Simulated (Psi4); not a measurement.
# [HSO3]− (SMILES O=[SH](=O)[O-]): B2PLYP/aug-cc-pVDZ (density fitting, density fitting for correlation, sweep point 4), part 2 of 2

Psi4 1.11. The steps go on from the part before.

## (3) Doublet neutral HSO3 at the same level

The input, ho3s.py:

```python
import psi4

psi4.set_memory('1600 MB')
psi4.set_num_threads(1)
psi4.set_output_file('output.dat', False)

geom = psi4.geometry("""
0 2
O     -0.58976463    -0.48679345     2.69098890
S     -0.11393159    -0.13624925     0.00243775
O      1.32086187    -2.15360748    -1.20186582
O     -2.25021028     0.81014449    -1.45110179
H      1.63302573     1.96650570    -0.04045904
units bohr
symmetry c1
""")

options = {'reference': 'uks', 'puream': True, 'scf_type': 'df', 'num_frozen_docc': 8, 'dft_radial_points': 50, 'dft_spherical_points': 194, 'maxiter': 150}
psi4.set_options(options)

energy_value, wavefunction = psi4.energy('b2plyp/aug-cc-pVDZ', return_wfn=True)
print(f'total energy {energy_value:.8f} hartree = {energy_value * 27.211386:.5f} eV')
```

Started as:

```console
python ho3s.py
```

output.dat:

```text
Psi4 1.11 release

   => Loading Basis Set <=

    Name: AUG-CC-PVDZ
    Role: ORBITAL
    Keyword: BASIS

         ---------------------------------------------------------
                                   SCF
                              UKS Reference
                        1 Threads,   1525 MiB Core
         ---------------------------------------------------------

  ==> Geometry <==

    Molecular point group: c1
    Full point group: C1

    Geometry (in Bohr), charge = 0, multiplicity = 2:

       Center              X                  Y                   Z               Mass
    ------------   -----------------  -----------------  -----------------  -----------------
         O           -0.264994359341    -0.095893515014     2.683018611119    15.994914619570
         S            0.210838680659     0.254650684986    -0.005532538881    31.972071174400
         O            1.645632140659    -1.762707545014    -1.209836108881    15.994914619570
         O           -1.925440009341     1.201044424986    -1.459072078881    15.994914619570
         H            1.957796000659     2.357405634986    -0.048429328881     1.007825032230

  Running in c1 symmetry.

  Rotational constants: A =      0.31774  B =      0.31749  C =      0.17430 [cm^-1]
  Rotational constants: A =   9525.74058  B =   9518.05122  C =   5225.51617 [MHz]
  Nuclear repulsion =  192.274096758542356

  Charge       = 0
  Multiplicity = 2
  Electrons    = 41
  Nalpha       = 21
  Nbeta        = 20

  ==> Algorithm <==

  SCF Algorithm Type is DF.
  DIIS enabled.
  MOM disabled.
  Fractional occupation disabled.
  Guess Type is SAD.
  Energy threshold   = 1.00e-06
  Density threshold  = 1.00e-06
  Integral threshold = 1.00e-12

  ==> Primary Basis <==

  Basis Set: AUG-CC-PVDZ
    Blend: AUG-CC-PVDZ
    Number of shells: 43
    Number of basis functions: 105
    Number of Cartesian functions: 113
    Spherical Harmonics?: true
    Max angular momentum: 2

  ==> DFT Potential <==

   => LibXC <=

    Version 7.1.2

   => Composite Functional: B2PLYP <=

    B2PLYP Double Hybrid Exchange-Correlation Functional

    Deriv               =              1
    GGA                 =           TRUE
    Meta                =          FALSE

    Exchange Hybrid     =           TRUE
    MP2 Hybrid          =           TRUE

   => Exchange Functionals <=

    0.4700     XC_GGA_X_B88

   => Exact (HF) Exchange <=

    0.5300               HF

   => Correlation Functionals <=

    0.7300     XC_GGA_C_LYP

   => MP2 Correlation <=

    0.2700       MP2

   => LibXC Density Thresholds  <==

    XC_GGA_C_LYP:  1.00E-14
    XC_GGA_X_B88:  1.00E-15

   => Molecular Quadrature <=

    Radial Scheme          =       TREUTLER
    Pruning Scheme         =           NONE
    Nuclear Scheme         =       TREUTLER

    Blocking Scheme        =         OCTREE
    BS radius alpha        =              1
    Pruning alpha          =              1
    Radial Points          =             50
    Spherical Points       =            194
    Total Points           =          47796
    Total Blocks           =            436
    Max Points             =            254
    Max Functions          =            105
    Weights Tolerance      =       1.00E-15

   => Loading Basis Set <=

    Name: (AUG-CC-PVDZ AUX)
    Role: JKFIT
    Keyword: DF_BASIS_SCF

  ==> Integral Setup <==

  DFHelper Memory: AOs need 0.037 GiB; user supplied 0.979 GiB.
  SCF_SUBTYPE=INCORE selected. In-core MEM_DF algorithm will be used.
  Using in-core AOs.

  ==> MemDFJK: Density-Fitted J/K Matrices <==

    J tasked:                   Yes
    K tasked:                   Yes
    wK tasked:                   No
    Memory [MiB]:              1002
    Algorithm:                 Core
    Schwarz Cutoff:           1E-12
    Mask sparsity (%):       0.0000
    Fitting Condition:        1E-10

   => Auxiliary Basis Set <=

  Basis Set: (AUG-CC-PVDZ AUX)
    Blend: AUG-CC-PVDZ-JKFIT
    Number of shells: 136
    Number of basis functions: 418
    Number of Cartesian functions: 488
    Spherical Harmonics?: true
    Max angular momentum: 3

  Cached 100.0% of DFT collocation blocks in 0.139 [GiB].

  Minimum eigenvalue in the overlap matrix is 7.2157645886E-04.
  Reciprocal condition number of the overlap matrix is 9.6427560007E-05.
    Using symmetric orthogonalization.

  ==> Pre-Iterations <==

  SCF Guess: Superposition of Atomic Densities via on-the-fly atomic UHF (no occupation information).

   -------------------------
    Irrep   Nso     Nmo
   -------------------------
     A        105     105
   -------------------------
    Total     105     105
   -------------------------

  ==> Iterations <==

                           Total Energy        Delta E     RMS |[F,P]|

   @DF-UKS iter SAD:  -623.98150855765948   -6.23982e+02   0.00000e+00
   @DF-UKS iter   1:  -623.44198393067302    5.39525e-01   8.05026e-03 DIIS/ADIIS
   @DF-UKS iter   2:  -623.29826968426551    1.43714e-01   1.02082e-02 DIIS/ADIIS
   @DF-UKS iter   3:  -623.73025982276056   -4.31990e-01   3.32816e-04 DIIS/ADIIS
   @DF-UKS iter   4:  -623.73139273862512   -1.13292e-03   1.52192e-04 DIIS/ADIIS
   @DF-UKS iter   5:  -623.73163122731876   -2.38489e-04   5.89000e-05 DIIS
   @DF-UKS iter   6:  -623.73167671397403   -4.54867e-05   4.87368e-05 DIIS
   @DF-UKS iter   7:  -623.73168796724667   -1.12533e-05   1.53658e-05 DIIS
   @DF-UKS iter   8:  -623.73168956376253   -1.59652e-06   3.59794e-06 DIIS
   @DF-UKS iter   9:  -623.73168972635949   -1.62597e-07   1.59708e-06 DIIS
   @DF-UKS iter  10:  -623.73168979758157   -7.12221e-08   1.25734e-06 DIIS
   @DF-UKS iter  11:  -623.73168985655832   -5.89768e-08   1.27789e-06 DIIS
   @DF-UKS iter  12:  -623.73168984626966    1.02887e-08   1.27438e-06 DIIS
   @DF-UKS iter  13:  -623.73168977273247    7.35372e-08   1.24513e-06 DIIS
   @DF-UKS iter  14:  -623.73168964108709    1.31645e-07   1.09148e-06 DIIS
   @DF-UKS iter  15:  -623.73168959509860    4.59885e-08   1.01819e-06 DIIS
   @DF-UKS iter  16:  -623.73168961593524   -2.08366e-08   1.02750e-06 DIIS
   @DF-UKS iter  17:  -623.73168958842643    2.75088e-08   9.01340e-07 DIIS
  Energy and wave function converged.

  ==> Post-Iterations <==

   Electrons on quadrature grid:
      Nalpha   =   20.9999834819 ; deviation = -1.652e-05
      Nbeta    =   19.9999966266 ; deviation = -3.373e-06
      Ntotal   =   40.9999801085 ; deviation = -1.989e-05

   @Spin Contamination Metric:   2.358659536E-02
   @S^2 Expected:                7.500000000E-01
   @S^2 Observed:                7.735865954E-01
   @S   Expected:                5.000000000E-01
   @S   Observed:                5.000000000E-01

    Orbital Energies [Eh]
    ---------------------

    Alpha Occupied:

       1A    -90.486106     2A    -19.815745     3A    -19.815724
       4A    -19.815708     5A     -8.650617     6A     -6.497688
       7A     -6.497654     8A     -6.497647     9A     -1.367353
      10A     -1.225793    11A     -1.225519    12A     -0.817043
      13A     -0.684462    14A     -0.622289    15A     -0.622251
      16A     -0.503543    17A     -0.503454    18A     -0.475636
      19A     -0.468803    20A     -0.468709    21A     -0.414724

    Alpha Virtual:

      22A     -0.018925    23A      0.038550    24A      0.050956
      25A      0.050995    26A      0.073295    27A      0.123456
      28A      0.137282    29A      0.137443    30A      0.157897
      31A      0.160203    32A      0.160265    33A      0.184520
      34A      0.184589    35A      0.202193    36A      0.242312
      37A      0.248503    38A      0.253602    39A      0.253609
      40A      0.326745    41A      0.326834    42A      0.342722
      43A      0.357408    44A      0.357627    45A      0.404244
      46A      0.487823    47A      0.501328    48A      0.501543
      49A      0.555033    50A      0.555100    51A      0.597250
      52A      0.706273    53A      0.706287    54A      0.759120
      55A      0.812168    56A      0.812376    57A      0.930616
      58A      0.940977    59A      0.941372    60A      0.943133
      61A      1.005753    62A      1.005923    63A      1.094332
      64A      1.108326    65A      1.122806    66A      1.123091
      67A      1.167424    68A      1.167568    69A      1.175147
      70A      1.240319    71A      1.240607    72A      1.332866
      73A      1.358958    74A      1.373933    75A      1.374016
      76A      1.408937    77A      1.409235    78A      1.436548
      79A      1.619134    80A      1.619314    81A      1.663779
      82A      1.769359    83A      1.843618    84A      1.843663
      85A      1.979200    86A      1.979511    87A      2.033042
      88A      2.728311    89A      2.728426    90A      2.960834
      91A      3.348871    92A      3.359070    93A      3.359164
      94A      3.405289    95A      3.405404    96A      3.408835
      97A      3.427749    98A      3.427934    99A      3.428590
     100A      3.443281   101A      3.443422   102A      3.443748
     103A      3.519106   104A      3.640485   105A      3.641014

    Beta Occupied:

       1A    -90.487624     2A    -19.807457     3A    -19.807443
       4A    -19.807412     5A     -8.652435     6A     -6.500548
       7A     -6.499414     8A     -6.499411     9A     -1.351378
      10A     -1.201415    11A     -1.201072    12A     -0.771981
      13A     -0.660051    14A     -0.606373    15A     -0.606362
      16A     -0.477753    17A     -0.477706    18A     -0.417807
      19A     -0.417551    20A     -0.405265

    Beta Virtual:

      21A     -0.245053    22A     -0.008278    23A      0.046192
      24A      0.053506    25A      0.053529    26A      0.086141
      27A      0.135392    28A      0.148157    29A      0.148286
      30A      0.160237    31A      0.160294    32A      0.166299
      33A      0.184362    34A      0.184439    35A      0.209848
      36A      0.242707    37A      0.253732    38A      0.255156
      39A      0.255168    40A      0.328995    41A      0.329061
      42A      0.355078    43A      0.363758    44A      0.363988
      45A      0.412622    46A      0.492393    47A      0.504560
      48A      0.504778    49A      0.557150    50A      0.557235
      51A      0.628509    52A      0.708103    53A      0.708116
      54A      0.763154    55A      0.811729    56A      0.811933
      57A      0.936182    58A      0.944495    59A      0.944891
      60A      0.956427    61A      1.016006    62A      1.016191
      63A      1.095793    64A      1.115118    65A      1.127958
      66A      1.128244    67A      1.173147    68A      1.173268
      69A      1.192205    70A      1.244164    71A      1.244446
      72A      1.351990    73A      1.366408    74A      1.377377
      75A      1.377453    76A      1.438835    77A      1.439080
      78A      1.440038    79A      1.635690    80A      1.635865
      81A      1.669077    82A      1.792571    83A      1.854826
      84A      1.854842    85A      1.997560    86A      1.997909
      87A      2.080961    88A      2.737130    89A      2.737264
      90A      2.967833    91A      3.370200    92A      3.372045
      93A      3.372159    94A      3.419919    95A      3.420132
      96A      3.427977    97A      3.440674    98A      3.442364
      99A      3.442588   100A      3.463979   101A      3.464207
     102A      3.465971   103A      3.522341   104A      3.653162
     105A      3.653673

    Final Occupation by Irrep:
              A
    DOCC [    20 ]
    SOCC [     1 ]
    NA   [    21 ]
    NB   [    20 ]

  @DF-UKS Final Energy:  -623.73168958842643

   => Energetics <=

    Nuclear Repulsion Energy =            192.2740967585423562
    One-Electron Energy =               -1240.1337728217231415
    Two-Electron Energy =                 448.9007300749960336
    DFT Exchange-Correlation Energy =     -24.7727436002417356
    Empirical Dispersion Energy =           0.0000000000000000
    VV10 Nonlocal Energy =                  0.0000000000000000
    Total Energy =                       -623.7316895884264341

  UHF NO Occupations:
  HONO-2 :   19  A 1.9965982
  HONO-1 :   20  A 1.9952886
  HONO-0 :   21  A 1.0000000
  LUNO+0 :   22  A 0.0047114
  LUNO+1 :   23  A 0.0034018
  LUNO+2 :   24  A 0.0033772
  LUNO+3 :   25  A 0.0000846

Computation Completed

Properties will be evaluated at   0.000000,   0.000000,   0.000000 [a0]

Properties computed using the SCF density matrix

 Multipole Moments:

 ------------------------------------------------------------------------------------
     Multipole            Electronic (a.u.)      Nuclear  (a.u.)        Total (a.u.)
 ------------------------------------------------------------------------------------

 L = 1.  Multiply by 2.5417464519 to convert [e a0] to [Debye]
 Dipole X            :         -0.2884620            0.9727971            0.6843351
 Dipole Y            :         -0.3468492            1.1713635            0.8245143
 Dipole Z            :          0.0067360           -0.0240666           -0.0173306
 Magnitude           :                                                    1.0716523

 ------------------------------------------------------------------------------------

	total time  =          5 seconds =       0.08 minutes

   => Loading Basis Set <=

    Name: (AUG-CC-PVDZ AUX)
    Role: RIFIT
    Keyword: DF_BASIS_MP2

	 --------------------------------------------------------
	                          DF-MP2
	      2nd-Order Density-Fitted Moller-Plesset Theory
	              UMP2 Wavefunction,   1 Threads

	 --------------------------------------------------------

	 --------------------------------------------------------
	                 NBF =   105, NAUX =   331
	 --------------------------------------------------------
	   CLASS    FOCC     OCC    AOCC    AVIR     VIR    FVIR
	   ALPHA       8      21      13      84      84       0
	    BETA       8      20      12      85      85       0
	 --------------------------------------------------------

	-----------------------------------------------------------
	 ==================> DF-MP2 Energies <====================
	-----------------------------------------------------------
	 Reference Energy          =    -623.7316895884264341 [Eh]
	 Singles Energy            =      -0.0000000000000000 [Eh]
	 Same-Spin Energy          =      -0.2795861927635510 [Eh]
	 Opposite-Spin Energy      =      -0.6846776270754752 [Eh]
	 Correlation Energy        =      -0.9642638198390262 [Eh]
	 Total Energy              =    -624.6959534082654955 [Eh]
	-----------------------------------------------------------
	 ================> DF-SCS-MP2 Energies <==================
	-----------------------------------------------------------
	 SCS Same-Spin Scale       =       0.3333333333333333 [-]
	 SCS Opposite-Spin Scale   =       1.2000000000000000 [-]
	 SCS Same-Spin Energy      =      -0.0931953975878503 [Eh]
	 SCS Opposite-Spin Energy  =      -0.8216131524905702 [Eh]
	 SCS Correlation Energy    =      -0.9148085500784205 [Eh]
	 SCS Total Energy          =    -624.6464981385048532 [Eh]
	-----------------------------------------------------------

    B2PLYP Energy Summary
    ---------------------
    DFT Reference Energy                  =  -623.7316895884264341
    Scaled MP2 Correlation                =    -0.2603512313565371
    @Final double-hybrid DFT total energy =  -623.9920408197829147

	total time  =          0 seconds =       0.00 minutes
```

On the terminal:

```text
total energy -623.99204082 hartree = -16979.68828 eV
```

Run time: 6 s. Hardware: 1 thread of Intel Xeon Platinum 8559C (Emerald Rapids), shared host; peak memory 0.41 GiB.

## (4) What came out

This closing draws on all 2 parts.

Level: B2PLYP/aug-cc-pVDZ (density fitting, density fitting for correlation, sweep point 4), 8 core orbitals frozen.

```
                                                                      quantity          value
                                                 singlet [HSO3]−: total energy  -624.19189 Eh
                            singlet [HSO3]−: HOMO energy (SCF part's orbitals)       -3.90 eV
                            singlet [HSO3]−: LUMO energy (SCF part's orbitals)        3.77 eV
        singlet [HSO3]−: HOMO–LUMO gap (to an unbound level, set by the basis)        7.67 eV
                                            doublet neutral HSO3: total energy  -623.99204 Eh
doublet neutral HSO3: HOMO energy (SCF part's orbitals) (highest over α and β)      -11.03 eV
 doublet neutral HSO3: LUMO energy (SCF part's orbitals) (lowest over α and β)       -6.67 eV
                                                    doublet neutral HSO3: ⟨S²⟩          0.774
                           vertical detachment energy (to the doublet neutral)       5.438 eV
```

The vertical ionisation energy comes to 5.44 eV (125 kcal/mol). The negative HOMO energy of the first species, 3.90 eV, lies 1.54 eV below that difference.
